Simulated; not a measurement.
**Which is lower?**

Two relaxed structures of C2H4OS, singlet (PBE0-D4/def2-TZVP; forces vanish, vibrations not checked).

A:

```
8
angstrom
S -1.6392 0.6607 -0.0960
C -0.0645 0.4738 -0.5441
C 0.5739 -0.7611 -0.0605
O 1.9152 -0.8745 -0.4695
H -1.8957 1.8486 -0.6869
H 2.0968 -0.0830 -0.9879
H 0.5280 -0.8002 1.0405
H 0.0119 -1.6393 -0.4196
```

B:

S1  (-1.561, 0.636, -0.664)
C2  (0.000, 0.391, 0.150)
C3  (0.498, -0.972, 0.292)
O4  (1.104, -0.056, -0.604)
H5  (-1.317, 1.892, -1.074)
H6  (0.241, 1.127, 0.912)
H7  (1.087, -1.237, 1.166)
H8  (-0.052, -1.782, -0.179)
(Å)

Computed with an electronic-structure code (basis: def2-TZVPP); correlated methods freeze the cores. B3LYP uses VWN-RPA correlation.

Task: Which structure is lower at CCSD(T), and by how much? (An estimate is asked for; the value comes from the calculation.)

Result: By the calculation: B, by 34.25 kcal/mol (electronic energy, against the other). By their contacts, A is C₂H₄OS ([OH][CH2][C][SH]) and B is C₂H₄OS (SC1CO1).

All methods give the same order:

```json
{"method": "PBE-D4", "E(B) − E(A) (kcal/mol)": "-34.92"}
{"method": "r2SCAN-D4", "E(B) − E(A) (kcal/mol)": "-34.72"}
{"method": "PBE0-D4", "E(B) − E(A) (kcal/mol)": "-36.07"}
{"method": "B3LYP-D4", "E(B) − E(A) (kcal/mol)": "-31.99"}
{"method": "wB97M-V", "E(B) − E(A) (kcal/mol)": "-33.37"}
{"method": "HF", "E(B) − E(A) (kcal/mol)": "-28.44"}
{"method": "MP2", "E(B) − E(A) (kcal/mol)": "-39.30"}
{"method": "CCSD", "E(B) − E(A) (kcal/mol)": "-34.12"}
{"method": "CCSD(T)", "E(B) − E(A) (kcal/mol)": "-34.25"}
```

T1 diagnostic: at most 0.019. The restricted Hartree–Fock reference is unstable towards an unrestricted one at one or more of these structures.

Labels in which every atom is bracketed show which atoms are joined, not bond orders.

For scale, one of the runs: CCSD(T)/def2-TZVPP, 191 basis functions, launched by `dft run in.yaml --threads 2 --pin off --events-out ev --progress --plain --max-ram 4352MiB`. Time: 77 s of wall clock on 2 CPU threads of an Arm Neoverse V1; the host was shared. Peak host memory: 2.1 GiB.
